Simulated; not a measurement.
# C₂H₅ClNOP: one species, many methods

How much do the methods differ for C₂H₅ClNOP? The plan is to run it at one geometry with functionals of several rungs and with coupled cluster. The yardstick is the atomisation energy at the CCSD(T) limit.

Program: an electronic-structure code, Gaussian basis. Level of theory: functionals in def2-TZVPP, the program's frozen cores in correlated methods. These are calculated values, not measurements.

Levels to be run: LDA (SPW92), PBE-D4, revPBE-D4, BLYP-D4, r2SCAN-D4, B97M-V, PBE0-D4, B3LYP-D4, r2SCANh-D4, r2SCAN0-D4, HSE06-D4, BHLYP-D4, CAM-B3LYP-D4, LC-ωPBE, ωB97X-V, ωB97M-V, B2PLYP, PBE-QIDH; CCSD(T)/def2-SVP; CCSD(T)/def2-TZVPP; MP2/def2-QZVPP; extrapolation to the limit; RPA on PBE.

### 1 Structure used throughout

The geometry comes from an earlier relaxation with PBE0-D4 in a triple-zeta def2 set; it is a stationary point, not always the lowest conformer.

SMILES `OP/N=C/CCl`, 11 atoms, charge 0, spin multiplicity 1.

Atoms are counted from 1 here; the program's logs count them from 0.

Bond lengths: O1–P2 1.626 Å, O1–H7 0.964 Å, P2–N3 1.729 Å, P2–H8 1.432 Å, N3–C4 1.261 Å, C4–C5 1.492 Å, C4–H9 1.100 Å, C5–Cl6 1.783 Å, C5–H10 1.092 Å, C5–H11 1.088 Å. Angles: P2–O1–H7 113.1°, O1–P2–N3 100.2°, O1–P2–H8 100.5°, N3–P2–H8 92.9°, P2–N3–C4 120.4°, N3–C4–C5 120.6°, N3–C4–H9 124.0°, C5–C4–H9 115.4°, C4–C5–Cl6 110.1°, C4–C5–H10 110.7°, C4–C5–H11 110.4°, Cl6–C5–H10 106.7°, Cl6–C5–H11 108.8°, H10–C5–H11 110.0°.

Geometry (Å):

```
O     1.1695   -2.8366   -0.2302
P     0.2025   -1.9637    0.7423
N     0.2865   -0.4260   -0.0446
C    -0.5912    0.4525    0.1759
C    -0.5131    1.7870   -0.4857
Cl   -2.0880    2.2044   -1.2089
H     1.9547   -2.3544   -0.5141
H     1.1340   -1.5763    1.7588
H    -1.4460    0.3102    0.8529
H    -0.2850    2.5672    0.2433
H     0.2416    1.7787   -1.2690
```

### 2 LDA

This LDA is Slater exchange with PW92 correlation.

in.yaml reads:

```yaml
crystal:
  periodic: [false, false, false]
  atoms:
    - {symbol: O, position_ang: [1.169476, -2.836640, -0.230222]}
    - {symbol: P, position_ang: [0.202461, -1.963691, 0.742339]}
    - {symbol: N, position_ang: [0.286481, -0.426030, -0.044591]}
    - {symbol: C, position_ang: [-0.591216, 0.452460, 0.175904]}
    - {symbol: C, position_ang: [-0.513083, 1.787014, -0.485691]}
    - {symbol: Cl, position_ang: [-2.088028, 2.204391, -1.208881]}
    - {symbol: H, position_ang: [1.954707, -2.354433, -0.514145]}
    - {symbol: H, position_ang: [1.133972, -1.576339, 1.758825]}
    - {symbol: H, position_ang: [-1.446019, 0.310221, 0.852863]}
    - {symbol: H, position_ang: [-0.285047, 2.567183, 0.243310]}
    - {symbol: H, position_ang: [0.241597, 1.778665, -1.269012]}
basis:
  gaussian: {orbitals: def2-TZVPP}
hamiltonian: {xc: lda}
output: {orbitals: {seedname: orbitals}}
```

The run is started by

```console
$ dft run in.yaml --threads 4 --pin off --events-out ev --progress --plain --max-ram 10444MiB
```

After this run come: PBE-D4 (GGA); revPBE-D4 (GGA); BLYP-D4 (GGA); r2SCAN-D4 (meta-GGA); B97M-V (meta-GGA); PBE0-D4 (hybrid); B3LYP-D4 (hybrid); r2SCANh-D4 (hybrid); r2SCAN0-D4 (hybrid); HSE06-D4 (hybrid); BHLYP-D4 (hybrid); CAM-B3LYP-D4 (range-separated); LC-ωPBE (range-separated); ωB97X-V (range-separated); ωB97M-V (range-separated); B2PLYP (double hybrid); PBE-QIDH (double hybrid); CCSD(T) in def2-SVP; CCSD(T) in def2-TZVPP; MP2 in def2-QZVPP; RPA on PBE orbitals.

Before running them: what should the planned runs give, taken together? Wanted: atomisation energy, CCSD(T)/CBS; farthest beyond LDA; mean size of error, GGA; mean size of error, meta-GGA; mean size of error, hybrid; mean size of error, range-separated; mean size of error, double hybrid; gap, smallest and largest; T1 diagnostic.

As calculated:

| quantity | value |
| --- | --- |
| atomisation energy, CCSD(T)/CBS | 4016.1 kJ/mol |
| functionals within 20.1 kJ/mol (0.5 %) | r2SCAN-D4, B3LYP-D4 |
| farthest beyond LDA | BHLYP-D4 (-156.7 kJ/mol) |
| mean size of error, GGA | 76.7 kJ/mol |
| mean size of error, meta-GGA | 15.6 kJ/mol |
| mean size of error, hybrid | 58.6 kJ/mol |
| mean size of error, range-separated | 30.9 kJ/mol |
| mean size of error, double hybrid | 38.8 kJ/mol |
| gap, smallest and largest | 3.29 eV (LDA (SPW92)), 10.64 eV (LC-ωPBE) |
| T1 diagnostic | 0.0131 |
| triples share of the correlation energy | 4.3 % |

**Reading.** The LDA atomisation energy is off by 724.1 kJ/mol (18 %): it overbinds. PBE-D4 misses by +151.7 kJ/mol. Double hybrids carry the basis error of their MP2 part in triple zeta, and no dispersion term here, so their miss is partly the set-up's. By mean error the best rung here is meta-GGA (15.6 kJ/mol) and the worst beyond LDA is GGA (76.7 kJ/mol). hybrid functionals lie within the reference's doubt of that worst mean (58.6 kJ/mol), so those two tie. The reference freezes the cores and leaves out relativity and excitations past (T), so misses under about 20.1 kJ/mol can't be ranked. Hartree-Fock recovers 67 % of the binding; the rest is correlation. CCSD(T) in def2-SVP is off by -323.9 kJ/mol, so the small basis spoils what the method gains. The gap grows from 3.3 to 10.6 eV across the functionals, mostly with the share of exact exchange.

Time and hardware: 22 of the runs behind this (inputs of 11 atoms) needed 1.3 s to 4.3 min of wall time each (median 5.2 s), on 4 threads of Arm Neoverse V2. For example: BLYP-D4/def2-TZVPP single point, 2 s; LC-wPBE/def2-TZVPP single point, 2.7 s; CAM-B3LYP-D4/def2-TZVPP single point, 3.8 s; r2SCANh-D4/def2-TZVPP single point, 5.5 s; B97M-V/def2-TZVPP single point, 9.5 s; CCSD(T)/def2-TZVPP single point, 4.3 min. The times give a sense of scale, and aren't a controlled comparison. The hosts were shared, so the times are rough. The program was a development build.
